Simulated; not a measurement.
Z-matrix (Å, degrees):
```
C
H 1 1.0912
C 1 1.5103 2 110.22
H 3 1.0902 1 111.29 2 56.53
H 3 1.0920 4 108.47 1 -121.87
H 3 1.0939 4 108.52 5 -117.53
C 1 1.5103 2 110.22 3 -125.77
H 7 1.0902 1 111.29 2 -56.53
H 7 1.0920 8 108.47 1 121.87
H 7 1.0939 8 108.52 9 117.53
Cl 1 1.8037 2 104.24 3 117.11
```
Charge 0, multiplicity 1.

Level of theory: frozen-core CCSD(T)/cc-pVTZ // PBE0-D3(BJ)/def2-TZVP.

```yaml
HF energy: -577.24963 Ha
MP2 correlation energy: -0.72339 Ha
```

Question: Estimate the CCSD correlation energy, the (T) correction, the total energy and the T1 diagnostic.

Answer: 
| Property | Value |
|---|---|
| CCSD correlation energy | -0.77264 Ha |
| (T) correction | -0.03075 Ha |
| CCSD(T) total energy | -578.05302 Ha |
| T1 diagnostic | 0.009 |
